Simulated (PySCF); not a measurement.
Structure with atom numbers: `[CH3:1][CH:2]([CH3:3])[CH:4]=[O:5]`; H(Xn) means a hydrogen on atom n.

GIAO shifts from PySCF on PBE0-D3(BJ)/def2-SVP geometries (one conformer, non-relativistic, equivalent nuclei averaged), against TMS at the same level and in the same medium; PCM means IEF-PCM chloroform.

Measured (solution, not stated per compound (mostly CDCl3 or CCl4); Pretsch, Buehlmann, Badertscher, Structure Determination of Organic Compounds, 4th ed. (2009)): C2 41.1, C1/C3 15.5, H(C2) 2.39, H(C1)/H(C3) 1.13 ppm.

Question: Which unscaled values do KT3/pcSseg-2, gas; PBE0/pcSseg-1, PCM; WP04/pcSseg-1, PCM; wB97X-D/pcSseg-1, PCM give, and how close are they?

Answer: 
```csv
atoms,measured,"KT3/pcSseg-2, gas","PBE0/pcSseg-1, PCM","WP04/pcSseg-1, PCM","wB97X-D/pcSseg-1, PCM"
C2,41.1,47.6,45.7,48.0,45.3
C1/C3,15.5,16.7,17.5,19.0,17.7
H(C2),2.39,2.25,1.93,2.00,1.90
H(C1)/H(C3),1.13,1.06,1.10,1.14,1.11
```

Mean absolute error for 13C: KT3/pcSseg-2, gas 3.8, PBE0/pcSseg-1, PCM 3.3, WP04/pcSseg-1, PCM 5.2, wB97X-D/pcSseg-1, PCM 3.2 ppm.

Mean absolute error for 1H: KT3/pcSseg-2, gas 0.10, PBE0/pcSseg-1, PCM 0.24, WP04/pcSseg-1, PCM 0.20, wB97X-D/pcSseg-1, PCM 0.26 ppm.

Wall-clock times with 13 atoms in the input: PBE0/pcSseg-1 NMR shielding, 24 s; WP04/pcSseg-1 NMR shielding, 24 s; wB97X-D/pcSseg-1 NMR shielding, 30 s; KT3/pcSseg-2 NMR shielding, 42 s. They ran on one thread (processor not recorded). This isn't a like-for-like benchmark.
